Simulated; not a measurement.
## 1T (CdI2-type) TiSe2 (undistorted form, which takes a superstructure on cooling)

Calculation: r²SCAN+rVV10 (plane waves, PAW).

Cell: relaxed at this level.

```
Property                        Result
-------------------------  -----------
interlayer binding energy  21.6 meV/Å²
layer repeat distance          6.078 Å
gap between the layers         3.034 Å
```

Spin–orbit coupling is not included.

Computed values are for the static lattice.
